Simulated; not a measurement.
A run for the program: R-PBE0/def2-TZVPPD on H2S (SMILES S). Files ending in .json are basis or fitting sets from the Basis Set Exchange.

Input:
```yaml
crystal:
  periodic: [false, false, false]
  atoms:
    - {symbol: S, position_ang: [0.12225187, 0.46331974, 0.72926504]}
    - {symbol: H, position_ang: [0.65053172, 0.15305370, 1.92706212]}
    - {symbol: H, position_ang: [1.24509591, 0.13301200, 0.07201142]}
basis:
  gaussian:
    orbitals: def2-TZVPPD.json
hamiltonian:
  xc: {name: PBE0}
scf: {lower_state_search: off}
```

The head of its log:

```
WARN dft: RAYON_NUM_THREADS=1 ignored (pool sized by the plan → 1); use --threads N
Functional definition: PBE0
these checks for a lower state are left out or cut short: stability, starts, cluster_reference, orbital_swaps, neighbouring_geometries, increment
integrals: 0.01 GiB planned
474 factors; their error is unknown
mean field: 0.17 GiB planned
mean field evaluation 1: about -10864.0648 eV, gradient 1.2e1 eV
mean field evaluation 2: about -10864.2103 eV, gradient 1.1e1 eV
```

What total energy does the run end on?

-399.2635 hartree.
